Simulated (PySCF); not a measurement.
A species of formula C5H7F has this rotational fingerprint, computed with PBE0-D3(BJ)/def2-SVP geometry optimisation, gas phase (PySCF 2.14.0):

- Rotational constants: A = 9444, B = 2162, C = 1778 MHz
- Dipole components: |μa| = 0.34 D, |μb| = 1.23 D, |μc| = 0.01 D
- Inertial defect: -3.15 u·Å²
- κ: -0.90

Question: Which structure is it? (One computed conformer of each.)
A. `C/C=C1\C[C@H]1F`
B. `[F:1][C@H:2]1[CH:3]=[CH:4][CH2:5][CH2:6]1` with F1–C2–C3–C4 103°, C3–C4–C5–C6 12°, C4–C5–C6–C2 -20°, F1–C2–C6–C5 -96°
C. `[CH2:1]=[CH:2]/[C:3]([F:4])=[CH:5]/[CH3:6]` with C1–C2–C3–F4 0°
D. `[CH2:1]=[C:2]=[C:3]([CH3:4])[CH2:5][F:6]` with C2–C3–C5–F6 -127°
E. `[F:1][C:2]1=[CH:3][CH2:4][CH2:5][CH2:6]1` with C2–C3–C4–C5 -13°, C3–C4–C5–C6 20°, C4–C5–C6–C2 -20°, F1–C2–C6–C5 -170°

Answer: C. It is C=C/C(F)=C/C, a near-prolate asymmetric top. The candidates at the same level (rigid rotor, commonest isotopes):

```tsv
SMILES	A (MHz)	B (MHz)	C (MHz)	μa (D)	μb (D)	μc (D)	Δ (u·Å²)	point group	rotor
C=C/C(F)=C/C	9444	2162	1778	0.34	1.23	0.01	-3.15	near Cs	near-prolate asymmetric top
F[C@H]1C=CCC1	6098	3552	2725	1.62	0.18	0.92	-39.69	C1	asymmetric top
C=C=C(C)CF	6119	2218	1767	1.14	0.20	0.99	-24.41	C1	asymmetric top
C/C=C1\C[C@H]1F	9017	1978	1767	1.55	0.81	0.70	-25.47	C1	near-prolate asymmetric top
FC1=CCCC1	7197	3149	2301	1.44	0.32	0.12	-11.03	–	asymmetric top
```

`C=C=C(C)CF` has A 35 % too low; `C/C=C1\C[C@H]1F` has B 8 % too low; `FC1=CCCC1` has B 46 % too high; `F[C@H]1C=CCC1` has B 64 % too high. No structure here is proved a minimum.

Run times: 5 timed runs behind this (PBE0-D3(BJ)/def2-SVP geometry optimisation; inputs of 13 atoms) took 17 to 87 s of wall time each (median 34 s), on one thread of Arm Neoverse N1 or Arm Neoverse V2 (where recorded). Some hosts were shared with other jobs.
